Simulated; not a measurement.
Ligand exchange: BH(CH3)(NH2) + C2H7NO → BH(CH3)(OH) + C2H8N2

Species: BH(CH3)(NH2), singlet; C2H7NO (ethanolamine) `NCCO`, singlet; BH(CH3)(OH), singlet; C2H8N2 (ethylenediamine) `NCCN`, singlet. The partners trade NH2 for OH: B–NH2 and C–OH bonds give way to B–OH and C–NH2.

Shapes, held fixed at every level: PBE0-D4/def2-TZVP. Flexible molecules stand in one conformer, not always the lowest. Programs: an electronic-structure code. The zero-point and thermal change to 298 K, harmonic and unscaled (PBE0-D4/def2-TZVP), is -0.2 kJ/mol.

```tsv
level	kind	ΔH(298 K) (kJ/mol)	less CCSD(T)/CBS estimate	core time (sum over the molecules)
SPW92/def2-TZVPP	LDA	-8.6	+4.7	23 s
PBE-D4/def2-TZVPP	GGA	-10.7	+2.6	29 s
r2SCAN-D4/def2-TZVPP	meta-GGA	-11.2	+2.1	43 s
r2SCAN0-D4/def2-TZVPP	global hybrid	-11.4	+1.9	47 s
wB97M-V/def2-TZVPP	range-separated hybrid	-11.6	+1.7	98 s
wB97X-V/def2-TZVPP	range-separated hybrid	-11.6	+1.7	77 s
CCSD(T)/def2-TZVPP	coupled cluster or CI	-13.4	-0.1	7.5 min
CCSD(T)/CBS estimate	coupled cluster or CI	-13.3	0.0	10 min
```

The highest level, CCSD(T)/CBS estimate, gives ΔH(298 K) = -13.3 kJ/mol; the levels span -13.4 to -8.6. The column of differences is taken from that level and isn't an error. No measured value is set beside it here. The CBS estimate extrapolates MP2 from def2-TZVPP and def2-QZVPP and adds CCSD(T) − MP2 in the triple-zeta set, cores frozen. Core time is wall time times threads, on shared x86 and Arm servers, and rough.

Run times: 32 of the runs behind this (inputs of 8 to 12 atoms) took 0.6 s to 4.9 min of wall time each (median 6 s), on 2 to 4 threads of Arm Neoverse V1 (where recorded), plus one NVIDIA H100 GPU for one of the runs. Some hosts and some GPUs were shared, so the times are rough. The program was a development build.
